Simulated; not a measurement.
Input for the program: R-wB97M-V/def2-TZVPPD on CHN (SMILES C#N) with ghost functions. Files ending in .json are basis or fitting sets from the Basis Set Exchange.

Input:
```yaml
crystal:
  periodic: [false, false, false]
  atoms:
    - {symbol: C, position_ang: [0.17116442, -0.18985582, 3.42872352]}
    - {symbol: N, position_ang: [0.05719216, -0.08862177, 2.29809365]}
    - {symbol: H, position_ang: [0.27761362, -0.28439415, 4.48475215]}
basis:
  gaussian:
    orbitals: def2-TZVPPD.json
    ghost_atoms:
      - {symbol: B, position_ang: [-0.09690052, 0.04823511, 0.76958152]}
      - {symbol: H, position_ang: [0.66586511, 0.92707271, 0.45072728]}
      - {symbol: H, position_ang: [0.20388965, -1.03112788, 0.32200633]}
      - {symbol: H, position_ang: [-1.25567332, 0.33332979, 0.59124895]}
hamiltonian:
  xc: {name: wB97M-V}
scf: {lower_state_search: off}
```

The log:

```
WARN dft: RAYON_NUM_THREADS=1 ignored (pool sized by the plan → 1); use --threads N
Functional definition: wB97M-V
these checks for a lower state are left out or cut short: stability, starts, cluster_reference, orbital_swaps, neighbouring_geometries, increment
integrals: 0.07 GiB planned
709 factors; their error is unknown
integrals: 0.11 GiB planned
250 factors; integrals over basis functions are off by at most 3.8e-5 eV
mean field: 0.81 GiB planned
mean field evaluation 1: about -2539.6975 eV, gradient 3.7e1 eV
mean field evaluation 2: about -2538.3929 eV, gradient 4.6e1 eV
mean field evaluation 4: about -2542.4433 eV, gradient 1.2e0 eV
mean field evaluation 8: about -2542.4487 eV, gradient 2.7e-1 eV
mean field -2542.44872794 eV, -93.4332674182 hartree, gradient 6.3e-6 eV, S^2 0.000000; 0 other end points of the search recorded, 0 dependent functions left out
reference -2542.44877189 eV, -93.4332690332 hartree; 7, 7 occupied and 172, 172 virtual orbitals, 709 factors
Total energy: -2542.44877189 eV, -93.4332690332 hartree
Checks for a lower state left out: stability, starts, cluster_reference, orbital_swaps, neighbouring_geometries, increment
```

Self-consistency was reached.

Cost: about 5 core-seconds (a rough figure).
